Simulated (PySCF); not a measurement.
PySCF input:

```python
from pyscf import gto, scf, dft

mol = gto.M(
    atom='''
    O     0.32344914    1.28933772    0.33469062
    C    -0.06628347    0.13205167    0.02906921
    N     0.99352240   -0.76892505   -0.43544358
    C    -1.34549177   -0.39777089    0.05614525
    H     0.80714627   -1.72470693   -0.15261941
    H    -1.55170757   -1.39883087   -0.30543238
    H    -2.18037315    0.23739520    0.32008866
    H     1.85333598   -0.45176843   -0.00274350
    ''',
    basis='def2-tzvpd',
    charge=-1,
    spin=0,
    verbose=4,
)

mf = dft.RKS(mol, xc='tpssh').density_fit(auxbasis='def2-universal-jkfit')
mf.grids.level = 3
mf.conv_tol = 1e-9
mf.max_cycle = 100
mf.max_memory = 1500
mf.kernel()
if not mf.converged:
    mf = mf.newton()
    mf.kernel(mf.make_rdm1())
mf.analyze()
```

Question: Predict the final energy.

Answer: -208.69270 Eh (TPSSh/def2-TZVPD).

It need not be the lowest isomer of its formula. Whether it binds its extra electron was not tested at this geometry.
